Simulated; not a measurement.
Pulling on the Al1–H2 bond in AlH (multiplicity 1 held). Energies count from the point at 1.662 Å.


R- and RO- levels are restricted; in cc, def2 and unpolarised 6-31G sets they are followed outwards from rest. U- levels take the lowest unrestricted solution at each point, which mixes spins at long bonds. Active spaces are followed from rest. Full CI gives the lowest state of the spin. Curves can end on different states.

Cores are frozen in the correlated methods.

Run with an electronic-structure code (Gaussian basis) for Hartree–Fock, density functionals and correlated methods. Values without a source in brackets are computed.

Energies in eV.

| R (Å) | U-SCS-MP2/cc-pV(D+d)Z | R-CCSD(T)/cc-pV(D+d)Z | SC-NEVPT2 on CASSCF(4,5)/cc-pV(D+d)Z | FCI/cc-pV(D+d)Z |
|---|---|---|---|---|
| 1.330 | 0.91 | 0.84 | 0.88 | 0.85 |
| 1.496 | 0.19 | 0.15 | 0.17 | 0.16 |
| 1.662 | 0.00 | 0.00 | 0.00 | 0.00 |
| 1.828 | 0.09 | 0.12 | 0.10 | 0.12 |
| 1.994 | 0.31 | 0.39 | 0.35 | 0.38 |
| 2.244 | 0.84 | 0.88 | 0.81 | 0.87 |
| 2.493 | 1.58 | 1.37 | 1.29 | 1.36 |
| 2.909 | 2.36 | 2.05 | 1.96 | 2.04 |
| 3.324 | 2.65 | 2.51 | 2.43 | 2.50 |
| 3.823 | 2.77 | 2.73 | 2.73 | 2.80 |
| 4.488 | 2.82 | 2.66 | 2.87 | 2.94 |
| 5.319 | 2.83 | 2.42 | 2.92 | 2.97 |
| 6.648 | 2.83 | 2.24 | 2.92 | 2.98 |

Doubts at one or more of the structures used: a spin-contaminated determinant (U-SCS-MP2/cc-pV(D+d)Z); a restricted determinant that unrestricted orbitals would lower (R-CCSD(T)/cc-pV(D+d)Z); T1 above 0.05 (R-CCSD(T)/cc-pV(D+d)Z); other coupled-cluster roots lie near (R-CCSD(T)/cc-pV(D+d)Z).

The program is a quantum-chemistry and plane-wave code.
